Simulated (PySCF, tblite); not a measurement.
# C₂H₃F₃O: deprotonation, part 3 of 4

tblite 0.8.0 and PySCF 2.14.0. Atoms count from 0. The steps go on from the part before.

## Step 20: Single point (C2H2F3O−): B3LYP-D3(BJ)/ma-def2-TZVP

Geometry: PBE0-D3(BJ)/def2-SVP.

The job: settings as JSON, then the geometry in Å.

```
{"job": {"kind": "sp", "xc": "B3LYP", "basis": "ma-def2-TZVP", "d3": "d3bj", "grid": 2}, "charge": -1, "multiplicity": 1}
O     -1.722148    -0.130503    -0.272648
C     -0.521022    -0.508065    -0.555394
C      0.574887     0.082160     0.345645
F      0.409224    -0.219511     1.650314
F      1.826095    -0.356796     0.027478
F      0.644345     1.428619     0.289115
H     -0.082328    -0.256414    -1.602859
H     -0.254738    -1.637526    -0.488145
```

What it wrote:

```text
coarse grid: 7760 points
cycle   1  E = -452.0683527876  dE =  9.451e-01  |g| = 1.340e+00  |ddm| = 2.108e+00
cycle   2  E = -447.0134814026  dE =  5.055e+00  |g| = 3.374e+00  |ddm| = 4.424e+01
cycle   3  E = -452.1217828445  dE = -5.108e+00  |g| = 1.147e+00  |ddm| = 4.425e+01
cycle   4  E = -452.3552986105  dE = -2.335e-01  |g| = 3.630e-01  |ddm| = 6.647e-01
cycle   5  E = -452.3914794330  dE = -3.618e-02  |g| = 9.988e-02  |ddm| = 8.817e-01
cycle   6  E = -452.3923731633  dE = -8.937e-04  |g| = 6.041e-02  |ddm| = 1.495e-01
cycle   7  E = -452.3928879774  dE = -5.148e-04  |g| = 1.497e-02  |ddm| = 6.233e-02
cycle   8  E = -452.3929226215  dE = -3.464e-05  |g| = 3.284e-03  |ddm| = 1.297e-02
cycle   9  E = -452.3929247436  dE = -2.122e-06  |g| = 7.946e-04  |ddm| = 4.228e-03
final grid: 79184 points
cycle  10  E = -452.3981676468  dE = -6.425e-05  |g| = 6.238e-03  |ddm| = 6.527e-02
cycle  11  E = -452.3981581024  dE =  9.544e-06  |g| = 9.966e-03  |ddm| = 1.024e-02
cycle  12  E = -452.3981730833  dE = -1.498e-05  |g| = 1.101e-03  |ddm| = 7.956e-03
cycle  13  E = -452.3981732540  dE = -1.707e-07  |g| = 5.295e-04  |ddm| = 2.444e-03
cycle  14  E = -452.3981733031  dE = -4.913e-08  |g| = 6.865e-05  |ddm| = 8.825e-04
cycle  15  E = -452.3981733039  dE = -7.911e-10  |g| = 2.247e-05  |ddm| = 1.393e-04
converged SCF energy = -452.3981733039
```

Wall time 16 s (1 thread of Arm Neoverse N1, shared host); peak memory 0.66 GiB.

## Step 21: Deprotonation: B3LYP-D3(BJ)/ma-def2-TZVP

This step combines the energies above: geometries from PBE0-D3(BJ)/def2-SVP, zero-point and thermal terms from GFN2-xTB.

The job: settings as JSON, then the geometry in Å.

```
{"job": {"kind": "ac", "geom": {"xc": "PBE0", "basis": "def2-SVP", "d3": "d3bj", "grid": 1}, "level": {"xc": "B3LYP", "basis": "ma-def2-TZVP", "d3": "d3bj"}}, "charge": 0, "multiplicity": 1}
O     -0.222043     1.164775     1.086124
C      0.559734     0.328986     0.302256
C     -0.272669    -0.703840    -0.427461
F     -1.206503    -0.095934    -1.178830
F      0.489757    -1.438740    -1.238105
F     -0.906235    -1.526226     0.403233
H     -0.834145     1.633325     0.507123
H      1.260758    -0.206486     0.958988
H      1.156584     0.860929    -0.463822
```

Output (the driver's rows laid out field by field):

```text
deprotonation site by site, B3LYP-D3(BJ)/ma-def2-TZVP // PBE0-D3(BJ)/def2-SVP

row 1
  formula                 C2H2F3O
  charge                  -1
  multiplicity            1
  smiles                  [O-]CC(F)(F)F
  kept                    yes
  pieces                  1
  point_group             Cs
  atom                    0
  element                 O
  electronic              1538.95
  enthalpy                1505.63
  free_energy             1473.81
  share_gas               1.0
```

Wall time 33 s (1 thread of Arm Neoverse N1, shared host); peak memory 0.66 GiB.

Energy needed to remove a proton (kJ/mol, gas phase, 298 K for the thermal columns):

```tsv
site	product	electronic	enthalpy	free energy
O0	[O-]CC(F)(F)F	1539.0	1505.6	1473.8
```

## Step 22: Single point (C2H3F3O): PBE0-D3(BJ)/6-31+G*

Geometry: PBE0-D3(BJ)/def2-SVP.

The job, as its differences from that of step 21:

```diff
@@ -1,2 +1,2 @@
-{"job": {"kind": "ac", "geom": {"xc": "PBE0", "basis": "def2-SVP", "d3": "d3bj", "grid": 1}, "level": {"xc": "B3LYP", "basis": "ma-def2-TZVP", "d3": "d3bj"}}, "charge": 0, "multiplicity": 1}
+{"job": {"kind": "sp", "xc": "PBE0", "basis": "6-31+G*", "d3": "d3bj", "grid": 2}, "charge": 0, "multiplicity": 1}
 O     -0.222043     1.164775     1.086124
```

What it wrote:

```text
coarse grid: 8376 points
cycle   1  E = -452.1942376067  dE =  9.969e-01  |g| = 9.263e-01  |ddm| = 2.787e+00
cycle   2  E = -452.0147646421  dE =  1.795e-01  |g| = 1.401e+00  |ddm| = 1.938e+00
cycle   3  E = -452.3485191737  dE = -3.338e-01  |g| = 5.979e-02  |ddm| = 1.235e+00
cycle   4  E = -452.3489668128  dE = -4.476e-04  |g| = 3.820e-02  |ddm| = 7.536e-02
cycle   5  E = -452.3492321926  dE = -2.654e-04  |g| = 7.766e-03  |ddm| = 3.174e-02
cycle   6  E = -452.3492412172  dE = -9.025e-06  |g| = 2.510e-03  |ddm| = 8.955e-03
final grid: 84552 points
cycle   7  E = -452.3403012582  dE = -2.197e-05  |g| = 7.771e-03  |ddm| = 2.451e-02
cycle   8  E = -452.3402890517  dE =  1.221e-05  |g| = 1.151e-02  |ddm| = 1.416e-02
cycle   9  E = -452.3403124499  dE = -2.340e-05  |g| = 4.716e-04  |ddm| = 8.600e-03
cycle  10  E = -452.3403124927  dE = -4.276e-08  |g| = 1.784e-04  |ddm| = 5.578e-04
cycle  11  E = -452.3403124984  dE = -5.696e-09  |g| = 6.620e-05  |ddm| = 1.848e-04
converged SCF energy = -452.3403124984
```

It took 5.3 s on 1 thread of Arm Neoverse N1, shared host.

## Step 23: Single point (C2H2F3O−): PBE0-D3(BJ)/6-31+G*

Geometry: PBE0-D3(BJ)/def2-SVP.

The job: settings as JSON, then the geometry in Å.

```
{"job": {"kind": "sp", "xc": "PBE0", "basis": "6-31+G*", "d3": "d3bj", "grid": 2}, "charge": -1, "multiplicity": 1}
O     -1.722148    -0.130503    -0.272648
C     -0.521022    -0.508065    -0.555394
C      0.574887     0.082160     0.345645
F      0.409224    -0.219511     1.650314
F      1.826095    -0.356796     0.027478
F      0.644345     1.428619     0.289115
H     -0.082328    -0.256414    -1.602859
H     -0.254738    -1.637526    -0.488145
```

What it wrote:

```text
coarse grid: 7760 points
cycle   1  E = -451.4945049104  dE =  9.281e-01  |g| = 1.153e+00  |ddm| = 2.768e+00
cycle   2  E = -448.2631017525  dE =  3.231e+00  |g| = 3.154e+00  |ddm| = 4.001e+01
cycle   3  E = -451.6546626928  dE = -3.392e+00  |g| = 7.244e-01  |ddm| = 4.001e+01
cycle   4  E = -451.7592009799  dE = -1.045e-01  |g| = 1.561e-01  |ddm| = 1.022e+00
cycle   5  E = -451.7638152189  dE = -4.614e-03  |g| = 3.359e-02  |ddm| = 3.185e-01
cycle   6  E = -451.7639256970  dE = -1.105e-04  |g| = 2.111e-02  |ddm| = 5.412e-02
cycle   7  E = -451.7639983739  dE = -7.268e-05  |g| = 5.007e-03  |ddm| = 2.490e-02
cycle   8  E = -451.7640025025  dE = -4.129e-06  |g| = 1.316e-03  |ddm| = 5.648e-03
final grid: 79184 points
cycle   9  E = -451.7572435012  dE = -1.865e-05  |g| = 9.565e-03  |ddm| = 2.603e-02
cycle  10  E = -451.7572151949  dE =  2.831e-05  |g| = 1.581e-02  |ddm| = 3.020e-02
cycle  11  E = -451.7572591583  dE = -4.396e-05  |g| = 1.410e-03  |ddm| = 2.052e-02
cycle  12  E = -451.7572595333  dE = -3.750e-07  |g| = 1.321e-04  |ddm| = 2.465e-03
cycle  13  E = -451.7572595369  dE = -3.546e-09  |g| = 4.570e-05  |ddm| = 2.570e-04
converged SCF energy = -451.7572595369
```

Wall time 4.9 s (1 thread of Arm Neoverse N1, shared host).

## Step 24: Deprotonation: PBE0-D3(BJ)/6-31+G*

This step combines the energies above: geometries from PBE0-D3(BJ)/def2-SVP, zero-point and thermal terms from GFN2-xTB.

The job: settings as JSON, then the geometry in Å.

```
{"job": {"kind": "ac", "geom": {"xc": "PBE0", "basis": "def2-SVP", "d3": "d3bj", "grid": 1}, "level": {"xc": "PBE0", "basis": "6-31+G*", "d3": "d3bj"}}, "charge": 0, "multiplicity": 1}
O     -0.222043     1.164775     1.086124
C      0.559734     0.328986     0.302256
C     -0.272669    -0.703840    -0.427461
F     -1.206503    -0.095934    -1.178830
F      0.489757    -1.438740    -1.238105
F     -0.906235    -1.526226     0.403233
H     -0.834145     1.633325     0.507123
H      1.260758    -0.206486     0.958988
H      1.156584     0.860929    -0.463822
```

Output (the driver's rows laid out field by field):

```text
deprotonation site by site, PBE0-D3(BJ)/6-31+G* // PBE0-D3(BJ)/def2-SVP

row 1
  formula                 C2H2F3O
  charge                  -1
  multiplicity            1
  smiles                  [O-]CC(F)(F)F
  kept                    yes
  pieces                  1
  point_group             Cs
  atom                    0
  element                 O
  electronic              1530.81
  enthalpy                1497.48
  free_energy             1465.67
  share_gas               1.0
```

Run time: 10 s. Hardware: 1 thread of Arm Neoverse N1, shared host.

Energy needed to remove a proton (kJ/mol, gas phase, 298 K for the thermal columns):

```tsv
site	product	electronic	enthalpy	free energy
O0	[O-]CC(F)(F)F	1530.8	1497.5	1465.7
```

## Step 25: Single point (C2H3F3O): PBE0-D3(BJ)/6-31G*

Geometry: PBE0-D3(BJ)/def2-SVP.

The job, as its differences from that of step 24:

```diff
@@ -1,2 +1,2 @@
-{"job": {"kind": "ac", "geom": {"xc": "PBE0", "basis": "def2-SVP", "d3": "d3bj", "grid": 1}, "level": {"xc": "PBE0", "basis": "6-31+G*", "d3": "d3bj"}}, "charge": 0, "multiplicity": 1}
+{"job": {"kind": "sp", "xc": "PBE0", "basis": "6-31G*", "d3": "d3bj", "grid": 2}, "charge": 0, "multiplicity": 1}
 O     -0.222043     1.164775     1.086124
```

What it wrote:

```text
coarse grid: 8376 points
cycle   1  E = -452.1382125977  dE =  9.833e-01  |g| = 1.021e+00  |ddm| = 2.788e+00
cycle   2  E = -451.9394621859  dE =  1.988e-01  |g| = 1.509e+00  |ddm| = 1.532e+00
cycle   3  E = -452.3197143143  dE = -3.803e-01  |g| = 5.584e-02  |ddm| = 9.631e-01
cycle   4  E = -452.3202040599  dE = -4.897e-04  |g| = 3.132e-02  |ddm| = 6.697e-02
cycle   5  E = -452.3204056809  dE = -2.016e-04  |g| = 6.565e-03  |ddm| = 2.576e-02
cycle   6  E = -452.3204124552  dE = -6.774e-06  |g| = 2.162e-03  |ddm| = 5.434e-03
final grid: 84552 points
cycle   7  E = -452.3114510713  dE = -2.070e-05  |g| = 8.022e-03  |ddm| = 1.554e-02
cycle   8  E = -452.3114394922  dE =  1.158e-05  |g| = 1.154e-02  |ddm| = 1.235e-02
cycle   9  E = -452.3114627536  dE = -2.326e-05  |g| = 3.085e-04  |ddm| = 7.179e-03
cycle  10  E = -452.3114627700  dE = -1.639e-08  |g| = 1.649e-04  |ddm| = 3.908e-04
cycle  11  E = -452.3114627759  dE = -5.845e-09  |g| = 3.202e-05  |ddm| = 1.529e-04
converged SCF energy = -452.3114627759
```

Wall time 3.6 s (1 thread of Arm Neoverse N1, shared host).

## Step 26: Single point (C2H2F3O−): PBE0-D3(BJ)/6-31G*

Geometry: PBE0-D3(BJ)/def2-SVP.

The job: settings as JSON, then the geometry in Å.

```
{"job": {"kind": "sp", "xc": "PBE0", "basis": "6-31G*", "d3": "d3bj", "grid": 2}, "charge": -1, "multiplicity": 1}
O     -1.722148    -0.130503    -0.272648
C     -0.521022    -0.508065    -0.555394
C      0.574887     0.082160     0.345645
F      0.409224    -0.219511     1.650314
F      1.826095    -0.356796     0.027478
F      0.644345     1.428619     0.289115
H     -0.082328    -0.256414    -1.602859
H     -0.254738    -1.637526    -0.488145
```

What it wrote:

```text
coarse grid: 7760 points
cycle   1  E = -451.4097564319  dE =  9.434e-01  |g| = 1.253e+00  |ddm| = 2.747e+00
cycle   2  E = -450.3063197300  dE =  1.103e+00  |g| = 2.600e+00  |ddm| = 5.351e+00
cycle   3  E = -451.6842916445  dE = -1.378e+00  |g| = 3.570e-01  |ddm| = 4.641e+00
cycle   4  E = -451.7041705364  dE = -1.988e-02  |g| = 1.529e-01  |ddm| = 4.672e-01
cycle   5  E = -451.7079728065  dE = -3.802e-03  |g| = 2.239e-02  |ddm| = 1.095e-01
cycle   6  E = -451.7080716327  dE = -9.883e-05  |g| = 7.364e-03  |ddm| = 2.564e-02
cycle   7  E = -451.7080842766  dE = -1.264e-05  |g| = 1.509e-03  |ddm| = 1.061e-02
cycle   8  E = -451.7080846921  dE = -4.155e-07  |g| = 5.086e-04  |ddm| = 1.759e-03
final grid: 79184 points
cycle   9  E = -451.7013231276  dE = -1.886e-05  |g| = 8.947e-03  |ddm| = 1.621e-02
cycle  10  E = -451.7013041982  dE =  1.893e-05  |g| = 1.375e-02  |ddm| = 1.610e-02
cycle  11  E = -451.7013372909  dE = -3.309e-05  |g| = 9.461e-04  |ddm| = 1.076e-02
cycle  12  E = -451.7013374618  dE = -1.709e-07  |g| = 1.732e-04  |ddm| = 1.305e-03
cycle  13  E = -451.7013374672  dE = -5.401e-09  |g| = 4.441e-05  |ddm| = 1.916e-04
converged SCF energy = -451.7013374672
```

Run time: 3.4 s. Hardware: 1 thread of Arm Neoverse N1, shared host.

## Step 27: Deprotonation: PBE0-D3(BJ)/6-31G*

This step combines the energies above: geometries from PBE0-D3(BJ)/def2-SVP, zero-point and thermal terms from GFN2-xTB.

The job: settings as JSON, then the geometry in Å.

```
{"job": {"kind": "ac", "geom": {"xc": "PBE0", "basis": "def2-SVP", "d3": "d3bj", "grid": 1}, "level": {"xc": "PBE0", "basis": "6-31G*", "d3": "d3bj"}}, "charge": 0, "multiplicity": 1}
O     -0.222043     1.164775     1.086124
C      0.559734     0.328986     0.302256
C     -0.272669    -0.703840    -0.427461
F     -1.206503    -0.095934    -1.178830
F      0.489757    -1.438740    -1.238105
F     -0.906235    -1.526226     0.403233
H     -0.834145     1.633325     0.507123
H      1.260758    -0.206486     0.958988
H      1.156584     0.860929    -0.463822
```

Output (the driver's rows laid out field by field):

```text
deprotonation site by site, PBE0-D3(BJ)/6-31G* // PBE0-D3(BJ)/def2-SVP

row 1
  formula                 C2H2F3O
  charge                  -1
  multiplicity            1
  smiles                  [O-]CC(F)(F)F
  kept                    yes
  pieces                  1
  point_group             Cs
  atom                    0
  element                 O
  electronic              1601.88
  enthalpy                1568.56
  free_energy             1536.74
  share_gas               1.0
```

Wall time 7.2 s (1 thread of Arm Neoverse N1, shared host).

Energy needed to remove a proton (kJ/mol, gas phase, 298 K for the thermal columns):

```tsv
site	product	electronic	enthalpy	free energy
O0	[O-]CC(F)(F)F	1601.9	1568.6	1536.7
```

## Step 28: Single point (C2H3F3O): B97-2/ma-def2-TZVP

Geometry: PBE0-D3(BJ)/def2-SVP.

The job, as its differences from that of step 27:

```diff
@@ -1,2 +1,2 @@
-{"job": {"kind": "ac", "geom": {"xc": "PBE0", "basis": "def2-SVP", "d3": "d3bj", "grid": 1}, "level": {"xc": "PBE0", "basis": "6-31G*", "d3": "d3bj"}}, "charge": 0, "multiplicity": 1}
+{"job": {"kind": "sp", "xc": "B97-2", "basis": "ma-def2-TZVP", "grid": 2}, "charge": 0, "multiplicity": 1}
 O     -0.222043     1.164775     1.086124
```

What it wrote:

```text
coarse grid: 8376 points
cycle   1  E = -452.6394045873  dE =  9.861e-01  |g| = 1.089e+00  |ddm| = 2.126e+00
cycle   2  E = -452.3662629466  dE =  2.731e-01  |g| = 1.722e+00  |ddm| = 1.833e+00
cycle   3  E = -452.8274361925  dE = -4.612e-01  |g| = 7.066e-02  |ddm| = 1.271e+00
cycle   4  E = -452.8279650417  dE = -5.288e-04  |g| = 5.175e-02  |ddm| = 7.676e-02
cycle   5  E = -452.8284076743  dE = -4.426e-04  |g| = 9.925e-03  |ddm| = 3.264e-02
cycle   6  E = -452.8284219511  dE = -1.428e-05  |g| = 2.935e-03  |ddm| = 8.808e-03
cycle   7  E = -452.8284235800  dE = -1.629e-06  |g| = 4.125e-04  |ddm| = 2.333e-03
final grid: 84552 points
cycle   8  E = -452.8315577850  dE = -9.296e-05  |g| = 1.269e-02  |ddm| = 5.233e-02
cycle   9  E = -452.8315402150  dE =  1.757e-05  |g| = 1.682e-02  |ddm| = 1.154e-02
cycle  10  E = -452.8315775498  dE = -3.733e-05  |g| = 9.862e-04  |ddm| = 6.965e-03
cycle  11  E = -452.8315777307  dE = -1.809e-07  |g| = 2.058e-04  |ddm| = 8.169e-04
cycle  12  E = -452.8315777385  dE = -7.818e-09  |g| = 4.735e-05  |ddm| = 1.800e-04
converged SCF energy = -452.8315777385
```

Run time: 16 s. Hardware: 1 thread of Arm Neoverse N1, shared host; peak memory 0.67 GiB.

## Step 29: Single point (C2H2F3O−): B97-2/ma-def2-TZVP

Geometry: PBE0-D3(BJ)/def2-SVP.

The job: settings as JSON, then the geometry in Å.

```
{"job": {"kind": "sp", "xc": "B97-2", "basis": "ma-def2-TZVP", "grid": 2}, "charge": -1, "multiplicity": 1}
O     -1.722148    -0.130503    -0.272648
C     -0.521022    -0.508065    -0.555394
C      0.574887     0.082160     0.345645
F      0.409224    -0.219511     1.650314
F      1.826095    -0.356796     0.027478
F      0.644345     1.428619     0.289115
H     -0.082328    -0.256414    -1.602859
H     -0.254738    -1.637526    -0.488145
```

What it wrote:

```text
coarse grid: 7760 points
cycle   1  E = -451.9184301781  dE =  9.429e-01  |g| = 1.315e+00  |ddm| = 2.077e+00
cycle   2  E = -447.0820867678  dE =  4.836e+00  |g| = 3.265e+00  |ddm| = 4.436e+01
cycle   3  E = -451.9667779620  dE = -4.885e+00  |g| = 1.128e+00  |ddm| = 4.435e+01
cycle   4  E = -452.1946885498  dE = -2.279e-01  |g| = 3.676e-01  |ddm| = 6.335e-01
cycle   5  E = -452.2321134747  dE = -3.742e-02  |g| = 9.272e-02  |ddm| = 8.271e-01
cycle   6  E = -452.2328933162  dE = -7.798e-04  |g| = 5.828e-02  |ddm| = 1.377e-01
cycle   7  E = -452.2333721924  dE = -4.789e-04  |g| = 1.344e-02  |ddm| = 4.553e-02
cycle   8  E = -452.2334004258  dE = -2.823e-05  |g| = 2.945e-03  |ddm| = 1.047e-02
cycle   9  E = -452.2334020987  dE = -1.673e-06  |g| = 8.123e-04  |ddm| = 4.049e-03
final grid: 79184 points
cycle  10  E = -452.2393918498  dE = -9.138e-05  |g| = 1.176e-02  |ddm| = 6.332e-02
cycle  11  E = -452.2393689035  dE =  2.295e-05  |g| = 1.664e-02  |ddm| = 2.283e-02
cycle  12  E = -452.2394087883  dE = -3.988e-05  |g| = 2.051e-03  |ddm| = 1.862e-02
cycle  13  E = -452.2394095339  dE = -7.456e-07  |g| = 5.381e-04  |ddm| = 3.988e-03
cycle  14  E = -452.2394095754  dE = -4.148e-08  |g| = 1.616e-04  |ddm| = 5.229e-04
cycle  15  E = -452.2394095808  dE = -5.387e-09  |g| = 1.475e-05  |ddm| = 1.888e-04
converged SCF energy = -452.2394095808
```

It took 16 s on 1 thread of Arm Neoverse N1, shared host; peak memory 0.66 GiB.

## Step 30: Deprotonation: B97-2/ma-def2-TZVP

This step combines the energies above: geometries from PBE0-D3(BJ)/def2-SVP, zero-point and thermal terms from GFN2-xTB.

The job: settings as JSON, then the geometry in Å.

```
{"job": {"kind": "ac", "geom": {"xc": "PBE0", "basis": "def2-SVP", "d3": "d3bj", "grid": 1}, "level": {"xc": "B97-2", "basis": "ma-def2-TZVP"}}, "charge": 0, "multiplicity": 1}
O     -0.222043     1.164775     1.086124
C      0.559734     0.328986     0.302256
C     -0.272669    -0.703840    -0.427461
F     -1.206503    -0.095934    -1.178830
F      0.489757    -1.438740    -1.238105
F     -0.906235    -1.526226     0.403233
H     -0.834145     1.633325     0.507123
H      1.260758    -0.206486     0.958988
H      1.156584     0.860929    -0.463822
```

Output (the driver's rows laid out field by field):

```text
deprotonation site by site, B97-2/ma-def2-TZVP // PBE0-D3(BJ)/def2-SVP

row 1
  formula                 C2H2F3O
  charge                  -1
  multiplicity            1
  smiles                  [O-]CC(F)(F)F
  kept                    yes
  pieces                  1
  point_group             Cs
  atom                    0
  element                 O
  electronic              1554.74
  enthalpy                1521.41
  free_energy             1489.6
  share_gas               1.0
```

It took 32 s on 1 thread of Arm Neoverse N1, shared host; peak memory 0.66 GiB.

Energy needed to remove a proton (kJ/mol, gas phase, 298 K for the thermal columns):

```tsv
site	product	electronic	enthalpy	free energy
O0	[O-]CC(F)(F)F	1554.7	1521.4	1489.6
```

(Continued in part 4 of 4.)
